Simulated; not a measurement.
bcc Y (model structure)

Method: PBE-D3(BJ) (plane waves, PAW).

Run with plane-wave cutoff 500 eV, 26×26×26 k mesh, Fermi–Dirac smearing 0.1 eV, scalar-relativistic PAW data made under PBE.

Cell (relaxed at this level):

```
Y
1.0
   -1.99317     1.99317     1.99317
    1.99317    -1.99317     1.99317
    1.99317     1.99317    -1.99317
Y
1
Direct
  0.00000   0.00000   0.00000
```

```
Quantity          Value
--------  -------------
band gap  zero (no gap)
```

Note: the cell keeps the symmetry of its start, so it can be a saddle point.

Spin–orbit coupling is not included.

Computing time: about 60 core-seconds (a rough figure).

A model structure was made by putting elements into a prototype or built by hand; it is no filed structure, need not be a known phase, and can be a saddle point held by its symmetry.

The program is an electronic-structure code.
